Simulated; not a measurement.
# Nudged elastic band run: C2H4O3S

Input file:

```yaml
crystal:
  periodic: [false, false, false]
  atoms:
    - { symbol: O, position_ang: [0.082856, -1.164339, 2.468903] }
    - { symbol: C, position_ang: [0.06821, -0.673011, 1.363834] }
    - { symbol: O, position_ang: [1.10981, 0.072489, 0.858784] }
    - { symbol: S, position_ang: [-1.293643, -0.803869, 0.232131] }
    - { symbol: C, position_ang: [-0.605009, 0.086566, -1.276199] }
    - { symbol: O, position_ang: [-0.346396, 1.429974, -1.104647] }
    - { symbol: H, position_ang: [1.79216, 0.072451, 1.565919] }
    - { symbol: H, position_ang: [-1.417067, -0.035517, -2.021154] }
    - { symbol: H, position_ang: [0.276993, -0.512944, -1.594436] }
    - { symbol: H, position_ang: [0.415286, 1.477, -0.490036] }
basis:
  gaussian: { orbitals: def2-SVP }
hamiltonian:
  xc: pbe
  dispersion: d4
neb:
  order_check: false
  images: 7
  f_tol: 0.05
  max_iterations: 60
  final_atoms:
    - { symbol: O, position_ang: [1.25427923, 0.38713429, 0.63044847] }
    - { symbol: C, position_ang: [0.41491407, -0.38827042, 1.07474692] }
    - { symbol: O, position_ang: [0.51991343, -0.99020445, 2.27539194] }
    - { symbol: S, position_ang: [-1.0907845, -0.85458742, 0.26445536] }
    - { symbol: C, position_ang: [-0.71434023, 0.08112238, -1.33828583] }
    - { symbol: O, position_ang: [-0.51322033, 1.42931568, -1.17827486] }
    - { symbol: H, position_ang: [1.35166016, -0.64839549, 2.67219731] }
    - { symbol: H, position_ang: [-1.6173333, -0.09864269, -1.95524985] }
    - { symbol: H, position_ang: [0.15198608, -0.46430916, -1.7772223] }
    - { symbol: H, position_ang: [0.32612538, 1.49563728, -0.66510815] }
  initial_path:
    images:
      - { positions_ang: [[0.082856, -1.164339, 2.468903], [0.06821, -0.673011, 1.363834], [1.10981, 0.072489, 0.858784], [-1.293643, -0.803869, 0.232131], [-0.605009, 0.086566, -1.276199], [-0.346396, 1.429974, -1.104647], [1.79216, 0.072451, 1.565919], [-1.417067, -0.035517, -2.021154], [0.276993, -0.512944, -1.594436], [0.415286, 1.477, -0.490036]] }
      - { positions_ang: [[0.33915013, -1.21031141, 2.05544459], [0.11552803, -0.62438131, 1.31438909], [0.96599034, 0.13368968, 1.19482891], [-1.27365232, -0.64782918, 0.27911419], [-0.64853353, 0.06023805, -1.28077017], [-0.29335425, 1.38377273, -1.21111647], [1.70818877, 0.04614131, 1.80412292], [-1.46891034, -0.03930115, -1.9983782], [0.18400948, -0.58602811, -1.57899584], [0.45478371, 1.43280941, -0.57554004]] }
      - { positions_ang: [[0.59544425, -1.25628383, 1.64198618], [0.16284607, -0.57575163, 1.26494418], [0.82217067, 0.19489035, 1.53087383], [-1.25366164, -0.49178935, 0.32609738], [-0.69205806, 0.0339101, -1.28534134], [-0.2403125, 1.33757145, -1.31758593], [1.62421753, 0.01983161, 2.04232685], [-1.52075369, -0.04308531, -1.9756024], [0.09102595, -0.65911221, -1.56355568], [0.49428141, 1.38861881, -0.66104407]] }
      - { positions_ang: [[0.85173838, -1.30225624, 1.22852778], [0.2101641, -0.52712194, 1.21549928], [0.67835101, 0.25609103, 1.86691874], [-1.23367096, -0.33574953, 0.37308057], [-0.73558259, 0.00758215, -1.28991251], [-0.18727075, 1.29137018, -1.4240554], [1.5402463, -0.00647808, 2.28053077], [-1.57259703, -0.04686946, -1.9528266], [-0.00195757, -0.73219632, -1.54811552], [0.53377912, 1.34442822, -0.74654811]] }
      - { positions_ang: [[1.10803251, -1.34822866, 0.81506937], [0.25748213, -0.47849226, 1.16605437], [0.53453134, 0.3172917, 2.20296366], [-1.21368028, -0.1797097, 0.42006377], [-0.77910712, -0.0187458, -1.29448369], [-0.134229, 1.24516891, -1.53052487], [1.45627507, -0.03278778, 2.5187347], [-1.62444037, -0.05065362, -1.9300508], [-0.0949411, -0.80528043, -1.53267536], [0.57327682, 1.30023762, -0.83205215]] }
      - { positions_ang: [[1.14459419, -0.91438792, 0.76891415], [0.29684012, -0.4559368, 1.14322751], [0.53087687, -0.00958234, 2.22107073], [-1.18295633, -0.34842913, 0.38116166], [-0.7629154, 0.00622124, -1.30543422], [-0.22897683, 1.2912056, -1.44246237], [1.43012134, -0.18668971, 2.55710035], [-1.62266361, -0.06265088, -1.93635056], [-0.0332093, -0.72003761, -1.5938121], [0.51148896, 1.34908754, -0.79031615]] }
      - { positions_ang: [[1.18115587, -0.48054718, 0.72275892], [0.3361981, -0.43338134, 1.12040065], [0.52722239, -0.33645638, 2.2391778], [-1.15223239, -0.51714856, 0.34225956], [-0.74672367, 0.03118829, -1.31638476], [-0.32372467, 1.3372423, -1.35439987], [1.40396761, -0.34059163, 2.595466], [-1.62088684, -0.07464815, -1.94265032], [0.02852249, -0.6347948, -1.65494883], [0.4497011, 1.39793745, -0.74858015]] }
      - { positions_ang: [[1.21771755, -0.04670644, 0.6766037], [0.37555609, -0.41082588, 1.09757378], [0.52356791, -0.66333041, 2.25728487], [-1.12150845, -0.68586799, 0.30335746], [-0.73053195, 0.05615533, -1.3273353], [-0.4184725, 1.38327899, -1.26633737], [1.37781388, -0.49449356, 2.63383166], [-1.61911007, -0.08664542, -1.94895009], [0.09025429, -0.54955198, -1.71608557], [0.38791324, 1.44678737, -0.70684415]] }
      - { positions_ang: [[1.25427923, 0.38713429, 0.63044847], [0.41491407, -0.38827042, 1.07474692], [0.51991343, -0.99020445, 2.27539194], [-1.0907845, -0.85458742, 0.26445536], [-0.71434023, 0.08112238, -1.33828583], [-0.51322033, 1.42931568, -1.17827486], [1.35166016, -0.64839549, 2.67219731], [-1.6173333, -0.09864269, -1.95524985], [0.15198608, -0.46430916, -1.7772223], [0.32612538, 1.49563728, -0.66510815]] }
```

Run as:

```bash
$ dft run input.yaml --threads 2 --pin off --max-ram 3072MiB --backend cpu --events-out ev --progress --plain --runs-dir out
```

Output, in part (warnings, iteration lines, the closing report on the highest movable image, with atoms numbered from 0):

```
NEB end point (image 0): max|allowed force component| = 8.810e-3 eV/Å (the criterion of neb.relax_end_points is 1.000e-2)
NEB end point (image 8): max|allowed force component| = 3.884e-3 eV/Å (the criterion of neb.relax_end_points is 1.000e-2)
NEB iter   1: max|band force component| = 9.273e1 eV/Å  barrier→ = 20.8349 eV  barrier← = 20.9923 eV  Δτ_max = 0.1996 Å  (263 SCF iters)
NEB iter   2: max|band force component| = 2.148e1 eV/Å  barrier→ = 4.7242 eV  barrier← = 4.8817 eV  Δτ_max = 0.1972 Å  (247 SCF iters)
NEB iter   3: max|band force component| = 1.199e1 eV/Å  barrier→ = 2.1169 eV  barrier← = 2.2744 eV  Δτ_max = 0.2000 Å  (244 SCF iters)
NEB iter   4: max|band force component| = 4.385e0 eV/Å  barrier→ = 0.7486 eV  barrier← = 0.9061 eV  Δτ_max = 0.2000 Å  (236 SCF iters)
NEB iter   5: max|band force component| = 1.421e0 eV/Å  barrier→ = 0.4963 eV  barrier← = 0.6538 eV  Δτ_max = 0.1354 Å  (240 SCF iters)
NEB iter   6: max|band force component| = 7.370e-1 eV/Å  barrier→ = 0.4339 eV  barrier← = 0.5914 eV  Δτ_max = 0.0930 Å  (211 SCF iters)
NEB iter   7: max|band force component| = 5.399e-1 eV/Å  barrier→ = 0.4251 eV  barrier← = 0.5826 eV  Δτ_max = 0.0418 Å  (210 SCF iters)
NEB iter   8: max|band force component| = 2.090e-1 eV/Å  barrier→ = 0.4206 eV  barrier← = 0.5781 eV  CI = image 3  Δτ_max = 0.1433 Å  (211 SCF iters)
NEB iter   9: max|band force component| = 1.240e-1 eV/Å  barrier→ = 0.4314 eV  barrier← = 0.5889 eV  CI = image 3  Δτ_max = 0.0249 Å  (213 SCF iters)
NEB iter  10: max|band force component| = 5.378e-2 eV/Å  barrier→ = 0.4311 eV  barrier← = 0.5886 eV  CI = image 3  Δτ_max = 0.0196 Å  (212 SCF iters)
NEB iter  11: max|band force component| = 3.809e-2 eV/Å  barrier→ = 0.4310 eV  barrier← = 0.5885 eV  CI = image 3  Δτ_max = 0.0000 Å  (427 SCF iters)
Total energy: -19092.49270627 eV, -701.6361655989 hartree
Atom 0 at     0.783317    -1.737831     1.199134 Å, force     0.006520    -0.007124     0.002976 eV/Å
Atom 1 at     0.212034    -0.673361     1.207730 Å, force    -0.010861    -0.001694    -0.015048 eV/Å
Atom 2 at     0.714281     0.451586     1.778797 Å, force     0.005821     0.010795     0.005684 eV/Å
Atom 3 at    -1.400813    -0.322205     0.429968 Å, force    -0.004258    -0.002603     0.010003 eV/Å
Atom 4 at    -0.673796     0.054061    -1.253743 Å, force     0.012565     0.019275    -0.011219 eV/Å
Atom 5 at    -0.190097     1.344329    -1.405965 Å, force    -0.003426    -0.015374     0.005587 eV/Å
Atom 6 at     1.568890     0.181773     2.189927 Å, force    -0.003539    -0.001148    -0.000578 eV/Å
Atom 7 at    -1.525289    -0.080299    -1.949995 Å, force    -0.002635    -0.001955     0.002456 eV/Å
Atom 8 at     0.075373    -0.748928    -1.444846 Å, force    -0.001026    -0.002678     0.001290 eV/Å
Atom 9 at     0.519299     1.479674    -0.747908 Å, force     0.000838     0.002507    -0.001152 eV/Å
Dipole moment:     0.382347     0.156644     0.064124 e Å
```

The run converged. A vibrational analysis at the climbing image gives one clearly imaginary mode, 106i cm⁻¹: a first-order saddle point.

Final band (atoms are numbered from 1 in the order of the input):

| image | path coordinate (Å) | energy (kcal/mol) | dihedral O3–C2–S4–C5 (°) |
| --- | --- | --- | --- |
| 0 | 0.00 | 0.0 | 4 |
| 1 | 0.76 | 2.2 | 34 |
| 2 | 1.52 | 7.1 | 64 |
| 3 | 2.28 | 9.9 | 92 |
| 4 | 2.91 | 8.0 | 116 |
| 5 | 3.55 | 4.1 | 139 |
| 6 | 4.19 | 0.6 | 159 |
| 7 | 4.82 | -2.0 | 174 |
| 8 | 5.46 | -3.6 | -176 |

Time of the run: 2.7 min on 2 threads of Arm Neoverse V1, with other jobs on the host, peak memory 0.14 GiB.
